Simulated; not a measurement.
# C4H10O: inputs that go wrong

3 inputs were typed for C4H10O. Each is run as it stands; the log then has to tell whether the result can be used.

The runs use an electronic-structure code, Gaussian basis; the settings change from run to run.

## 1. The molecule

The structure was relaxed beforehand with PBE0-D4/def2-TZVP.

SMILES `CCC(C)O`, 15 atoms, charge 0, spin multiplicity 1.

Atoms are counted from 1 here; the program's logs count them from 0.

Bond lengths: C1–C2 1.519 Å, C1–H6 1.092 Å, C1–H7 1.094 Å, C1–H8 1.094 Å, C2–C3 1.522 Å, C2–H9 1.096 Å, C2–H10 1.095 Å, C3–C4 1.511 Å, C3–O5 1.419 Å, C3–H11 1.103 Å, C4–H12 1.093 Å, C4–H13 1.092 Å, C4–H14 1.091 Å, O5–H15 0.960 Å. Angles: C2–C1–H6 111.3°, C2–C1–H7 111.3°, C2–C1–H8 111.8°, H6–C1–H7 107.5°, H6–C1–H8 106.6°, H7–C1–H8 108.1°, C1–C2–C3 113.7°, C1–C2–H9 110.1°, C1–C2–H10 109.5°, C3–C2–H9 108.3°, C3–C2–H10 108.1°, H9–C2–H10 106.9°, C2–C3–C4 112.1°, C2–C3–O5 111.8°, C2–C3–H11 108.2°, C4–C3–O5 106.6°, C4–C3–H11 108.8°, O5–C3–H11 109.2° and more.

## 2. Input 1

in.yaml

```yaml
crystal:
  periodic: [false, false, false]
  atoms:
    - {symbol: C, position_ang: [-0.342900, 1.886726, 0.150780]}
    - {symbol: C, position_ang: [0.245160, 0.552328, 0.575978]}
    - {symbol: C, position_ang: [0.030548, -0.561175, -0.439364]}
    - {symbol: C, position_ang: [0.637345, -1.868296, 0.013484]}
    - {symbol: O, position_ang: [-1.348179, -0.811660, -0.663783]}
    - {symbol: H, position_ang: [-0.113496, 2.670412, 0.875656]}
    - {symbol: H, position_ang: [0.055560, 2.205877, -0.817297]}
    - {symbol: H, position_ang: [-1.433208, 1.842835, 0.071256]}
    - {symbol: H, position_ang: [-0.190294, 0.236386, 1.530320]}
    - {symbol: H, position_ang: [1.322776, 0.662311, 0.738948]}
    - {symbol: H, position_ang: [0.504033, -0.258803, -1.388205]}
    - {symbol: H, position_ang: [0.177571, -2.190805, 0.951032]}
    - {symbol: H, position_ang: [1.712494, -1.761302, 0.171851]}
    - {symbol: H, position_ang: [0.470255, -2.645552, -0.733746]}
    - {symbol: H, position_ang: [-1.749667, -0.009984, -1.007508]}
basis:
  gaussian: {orbitals: def2-SVP}
magnetization: {spin_polarized: true, initial_magnetization: 1}
hamiltonian: {xc: {name: HF}}
```

Run with:

```
> dft run in.yaml --threads 4 --pin off --events-out ev --progress --plain --max-ram 10444MiB
```

Output:

```text
Error: a molecule whose nuclei and cores have a total charge of 42 cannot have a net charge of 0 together with 1 unpaired electrons
```

It took 0.05 s on 4 threads of Intel Xeon 6975P-C, shared host.

Diagnosis: The program refused the input. The number of unpaired electrons doesn't fit the electron count. Cure: make charge and initial_magnetization agree: an even electron count takes an even number of unpaired electrons.

## 3. Input 2

in.yaml

```yaml
crystal:
  periodic: [false, false, false]
  atoms:
    - {symbol: C, position_ang: [-0.342900, 1.886726, 0.150780]}
    - {symbol: C, position_ang: [0.245160, 0.552328, 0.575978]}
    - {symbol: C, position_ang: [0.030548, -0.561175, -0.439364]}
    - {symbol: C, position_ang: [0.637345, -1.868296, 0.013484]}
    - {symbol: O, position_ang: [-1.348179, -0.811660, -0.663783]}
    - {symbol: H, position_ang: [-0.113496, 2.670412, 0.875656]}
    - {symbol: H, position_ang: [0.055560, 2.205877, -0.817297]}
    - {symbol: H, position_ang: [-1.433208, 1.842835, 0.071256]}
    - {symbol: H, position_ang: [-0.190294, 0.236386, 1.530320]}
    - {symbol: H, position_ang: [1.322776, 0.662311, 0.738948]}
    - {symbol: H, position_ang: [0.504033, -0.258803, -1.388205]}
    - {symbol: H, position_ang: [0.177571, -2.190805, 0.951032]}
    - {symbol: H, position_ang: [1.712494, -1.761302, 0.171851]}
    - {symbol: H, position_ang: [0.470255, -2.645552, -0.733746]}
    - {symbol: H, position_ang: [-1.749667, -0.009984, -1.007508]}
basis:
  gaussian: {orbitals: LANL2DZ}
hamiltonian: {xc: {name: B97M-V}}
```

Same command.

Output:

```text
Error: <dir> can't be read: No such file or directory (os error 2)
```

It took 0.05 s on 4 threads of Intel Xeon 6975P-C, shared host.

**Diagnosis.** Nothing was computed: the input was turned down at the start. Its message: «<dir> can't be read: No such file or directory (os error 2)» The basis set isn't in the library under that name. Fix: choose a basis that the program's library holds for every element.

## 4. Input 3

in.yaml

```yaml
crystal:
  periodic: [false, false, false]
  atoms:
    - {symbol: C, position_ang: [-0.369120, 1.963911, 0.278908]}
    - {symbol: C, position_ang: [0.291028, 0.532501, 0.707583]}
    - {symbol: C, position_ang: [-0.040837, -0.792582, -0.315194]}
    - {symbol: C, position_ang: [0.581957, -1.783464, -0.174941]}
    - {symbol: O, position_ang: [-1.052533, -1.049172, -0.349414]}
    - {symbol: H, position_ang: [-0.070933, 2.628453, 0.682445]}
    - {symbol: H, position_ang: [0.030225, 2.219898, -0.809645]}
    - {symbol: H, position_ang: [-1.556560, 1.905619, -0.011827]}
    - {symbol: H, position_ang: [-0.157876, 0.199626, 1.581312]}
    - {symbol: H, position_ang: [1.073035, 0.640566, 0.897834]}
    - {symbol: H, position_ang: [0.478126, -0.148625, -1.507082]}
    - {symbol: H, position_ang: [0.102583, -2.227941, 0.775637]}
    - {symbol: H, position_ang: [1.692641, -1.877621, 0.213757]}
    - {symbol: H, position_ang: [0.585662, -2.566918, -0.807321]}
    - {symbol: H, position_ang: [-1.888878, 0.224908, -1.019274]}
basis:
  gaussian: {orbitals: 6-31G, fitting: {mean_field: cc-pVTZ-jkfit}}
total_charge: -1
magnetization: {spin_polarized: true, initial_magnetization: 2}
hamiltonian: {xc: {name: B3LYP5}}
scf: {lower_state_search: full}
output: {forces: true}
```

Launched as before.

Output:

```text
Error: a molecule whose nuclei and cores have a total charge of 42 cannot have a net charge of -1 together with 2 unpaired electrons
```

Wall time 0.05 s (4 threads of Intel Xeon 6975P-C, shared host).

**Diagnosis.** The program refused the input. The number of unpaired electrons doesn't fit the electron count. Its coordinates are also moved off the relaxed structure. 

## 5. Summary

| input | level | ended | cause | time |
| --- | --- | --- | --- | --- |
| 1 | HF/def2-SVP | refused | the number of unpaired electrons doesn't fit the electron count | 0.05 s |
| 2 | B97M-V/LANL2DZ | refused | the basis set isn't in the library under that name | 0.05 s |
| 3 | B3LYP5/6-31G | refused | the number of unpaired electrons doesn't fit the electron count | 0.05 s |

3 refused. A refusal costs no computing time.
